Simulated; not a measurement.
For Zn₃P₂ (P4₂/nmc, No. 137), PBE-D3(BJ) (PAW) gives:

```
Item                              Result
------------------------------  --------
equilibrium lattice constant a   7.989 Å
c axis length                   11.265 Å
```

Problem. What does r²SCAN (PAW) give for the same quantities?

Solution. 
- lattice constant a: 8.029 Å (rises by 0.5 %)
- lattice parameter c: 11.337 Å (increases by 0.6 %)

Changes are worked out from the printed values.

Unless a cell is named, each level is at its own relaxed cell.

Caveats: the relaxation could not lower the start's symmetry, so the cell can be a saddle point above a distorted one (PBE-D3(BJ), r²SCAN). The program's density-functional and Hartree–Fock values are scalar-relativistic unless marked +SOC, with PAW data made under PBE.
